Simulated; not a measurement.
**One elementary step**

Start structure (CH7FSi, closed shell), relaxed at PBE0-D4/def2-TZVP:

| atom | x (Å) | y (Å) | z (Å) |
| --- | --- | --- | --- |
| Si1 | -0.3675 | -0.9259 | -0.2928 |
| H2 | 1.0824 | -1.1876 | -0.0050 |
| H3 | -0.6544 | -1.5943 | -1.5880 |
| H4 | -1.1448 | -1.5887 | 0.7849 |
| C5 | -0.6894 | 0.9090 | -0.3612 |
| H6 | 1.8752 | -0.0754 | 1.0112 |
| F7 | 2.1658 | 0.5986 | 1.5792 |
| H8 | -0.4207 | 1.3829 | 0.5850 |
| H9 | -1.7454 | 1.1051 | -0.5593 |
| H10 | -0.1012 | 1.3762 | -1.1539 |

The step: CH₆Si ([CH3][SiH3]) + HF → CH₅FSi ([CH3][SiH2][F]) + H₂; bonds formed: Si1–F7, H2–H6; bonds broken: Si1–H2, H6–F7. Computed with an electronic-structure code (basis: def2-TZVPP and def2-QZVPP); correlated methods freeze the cores. Extrapolation: Hartree–Fock as exp(−7.88 √X), correlation as X^−2.97. Energies below are by CCSD(T) at an estimated basis limit (MP2 extrapolated from triple and quadruple zeta, plus CCSD(T) − MP2 in triple zeta).

(1) What are the electronic barrier and the energy of the step, from the start structure to the end structure? (An estimate is asked for; the value comes from the calculation.)

The T1 diagnostic stays at or below 0.013.

Answers

(1) By the calculation: Barrier 145.4 kJ/mol; step energy -109.8 kJ/mol (downhill); reverse barrier, their difference, 255.2 kJ/mol. Barrier and step energy count from the start structure, the reverse barrier from the end structure.

The saddle point: One imaginary mode of 1082i cm⁻¹.
| pair | start (Å) | saddle (Å) | end (Å) |
| --- | --- | --- | --- |
| Si1–F7 | 3.50 | 1.97 | 1.61 |
| H2–H6 | 1.70 | 0.96 | 0.75 |
| Si1–H2 | 1.50 | 1.71 | 3.91 |
| H6–F7 | 0.93 | 1.21 | 2.70 |

Zero-point energy (harmonic, PBE0-D4): ZPE is 190.1 kJ/mol at the start and 184.6 kJ/mol at the saddle, so the barrier goes from 145.4 to 140.0 kJ/mol.

Labels in which every atom is bracketed show which atoms are joined, not bond orders.

For scale, one of the runs: CCSD(T)/def2-TZVPP, 202 basis functions, launched by `dft run in.yaml --threads 2 --pin off --events-out ev --progress --plain --max-ram 4352MiB`. Hardware: 2 CPU threads of an Arm Neoverse V2, shared host. Wall time 62 s; peak host memory 2.5 GiB.
